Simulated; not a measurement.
Born–Oppenheimer molecular dynamics of C$_{2}$HFS (5 atoms, charge 0, multiplicity 1). It goes on from the last frame of an earlier run, with new velocities.

All numbers below come from an electronic-structure code, RKS revPBE/STO-3G.

```yaml
ensemble: NVT, Nosé–Hoover chain
time_step: 0.5 fs
steps_asked: 150
set_temperature: 300 K
thermostat: time constant 100 fs, chain length 3 (defaults)
seed: 941549
```

Frames 5 fs apart, positions in Å, forces in eV/Å.

Velocities at 5.0 fs (Å/ps):

```
F -3.64 0.06 -0.30
C 6.25 3.21 -4.32
C -4.27 1.80 0.92
S 1.44 -1.71 2.17
H -0.67 -6.44 -22.86
```

```xyz
5
Properties=species:S:1:pos:R:3:forces:R:3 time_fs=5.0 energy_less_start_eV=0.001 T=297
F 1.423 -1.656 1.175 0.69 -0.81 0.43
C 0.903 -0.997 0.144 -0.25 0.39 0.12
C -0.035 -0.359 -0.352 -0.96 1.15 -0.79
S -0.991 0.809 -1.248 0.34 -1.18 -0.06
H -0.636 1.858 -0.452 0.17 0.44 0.30
5
Properties=species:S:1:pos:R:3:forces:R:3 time_fs=10.0 energy_less_start_eV=-0.011 T=327
F 1.409 -1.660 1.176 0.32 -0.36 -0.16
C 0.928 -0.974 0.122 -1.11 0.74 0.00
C -0.059 -0.344 -0.350 0.84 -0.26 0.47
S -0.984 0.795 -1.239 -0.09 0.04 -0.26
H -0.603 1.913 -0.502 0.04 -0.17 -0.05
5
Properties=species:S:1:pos:R:3:forces:R:3 time_fs=15.0 energy_less_start_eV=0.031 T=220
F 1.399 -1.669 1.174 -0.09 0.42 -1.17
C 0.934 -0.940 0.103 0.03 -0.68 1.46
C -0.070 -0.330 -0.342 0.62 -0.15 0.43
S -0.977 0.782 -1.232 -0.43 0.99 -0.46
H -0.557 1.945 -0.549 -0.13 -0.59 -0.26
5
Properties=species:S:1:pos:R:3:forces:R:3 time_fs=20.0 energy_less_start_eV=0.038 T=202
F 1.388 -1.673 1.158 0.15 0.30 -0.83
C 0.939 -0.918 0.110 0.24 -0.98 1.42
C -0.069 -0.320 -0.325 0.34 0.04 0.25
S -0.974 0.773 -1.230 -1.10 -0.21 -1.37
H -0.519 1.894 -0.626 0.37 0.85 0.53
5
Properties=species:S:1:pos:R:3:forces:R:3 time_fs=25.0 energy_less_start_eV=0.032 T=220
F 1.380 -1.675 1.134 0.96 -0.89 0.88
C 0.946 -0.912 0.142 -0.96 0.40 -0.48
C -0.060 -0.309 -0.303 0.42 -0.04 0.15
S -0.978 0.766 -1.235 0.12 1.37 -0.05
H -0.439 1.948 -0.632 -0.54 -0.84 -0.51
5
Properties=species:S:1:pos:R:3:forces:R:3 time_fs=30.0 energy_less_start_eV=0.027 T=234
F 1.384 -1.687 1.119 1.31 -1.29 1.38
C 0.937 -0.901 0.169 -0.34 0.11 -0.45
C -0.046 -0.297 -0.279 -0.82 0.98 -0.70
S -0.982 0.767 -1.243 -0.41 -0.70 -0.60
H -0.443 1.886 -0.712 0.27 0.91 0.37
5
Properties=species:S:1:pos:R:3:forces:R:3 time_fs=35.0 energy_less_start_eV=-0.048 T=428
F 1.403 -1.713 1.121 0.67 -0.37 0.37
C 0.922 -0.889 0.188 0.16 -0.69 0.38
C -0.045 -0.268 -0.268 -0.66 0.81 -0.51
S -0.988 0.765 -1.254 0.17 0.65 -0.02
H -0.427 1.951 -0.749 -0.34 -0.40 -0.21
5
Properties=species:S:1:pos:R:3:forces:R:3 time_fs=40.0 energy_less_start_eV=-0.073 T=494
F 1.430 -1.745 1.127 -0.09 0.52 -0.47
C 0.906 -0.887 0.212 -0.96 -0.07 -0.02
C -0.054 -0.225 -0.263 1.51 -0.97 1.05
S -0.994 0.767 -1.266 -0.29 0.69 -0.51
H -0.465 1.974 -0.811 -0.16 -0.17 -0.05
5
Properties=species:S:1:pos:R:3:forces:R:3 time_fs=45.0 energy_less_start_eV=-0.083 T=520
F 1.457 -1.771 1.127 -0.60 1.16 -1.07
C 0.875 -0.891 0.239 0.22 -1.07 0.91
C -0.038 -0.197 -0.243 0.52 -0.07 0.33
S -1.002 0.772 -1.282 -0.42 -0.52 -0.49
H -0.529 1.984 -0.876 0.28 0.51 0.32
5
Properties=species:S:1:pos:R:3:forces:R:3 time_fs=50.0 energy_less_start_eV=-0.097 T=555
F 1.477 -1.783 1.115 -0.36 0.66 -0.54
C 0.846 -0.913 0.281 0.06 -0.50 0.38
C -0.012 -0.171 -0.215 -0.17 0.41 -0.34
S -1.012 0.776 -1.301 0.73 0.41 0.69
H -0.551 2.056 -0.886 -0.25 -0.98 -0.18
5
Properties=species:S:1:pos:R:3:forces:R:3 time_fs=55.0 energy_less_start_eV=-0.064 T=465
F 1.493 -1.787 1.097 0.35 -0.36 0.45
C 0.816 -0.942 0.328 -1.55 1.53 -1.28
C 0.014 -0.140 -0.193 0.37 -0.39 -0.05
S -1.018 0.779 -1.316 0.39 -1.85 0.45
H -0.600 1.989 -0.910 0.43 1.08 0.43
5
Properties=species:S:1:pos:R:3:forces:R:3 time_fs=60.0 energy_less_start_eV=-0.059 T=447
F 1.511 -1.794 1.083 -0.14 0.18 -0.06
C 0.762 -0.949 0.357 0.37 -0.43 0.27
C 0.042 -0.111 -0.175 -1.27 1.01 -1.40
S -1.020 0.773 -1.325 1.37 0.06 1.54
H -0.594 2.048 -0.876 -0.33 -0.83 -0.34
```

Of the whole run (75 fs, mean temperature of the second half 485 K): The conserved energy stayed within 0.079 meV per atom of its start (net change -0.032 meV per atom), so the integration is sound. The mean temperature of the second half is 62 % above the set value. A run of 0.075 ps of so small a system gives no equilibrium averages. Limits of this set-up: minimal basis.

Run time: 83 s on 1 thread of Arm Neoverse V1 (shared host), peak memory 0.071 GiB.
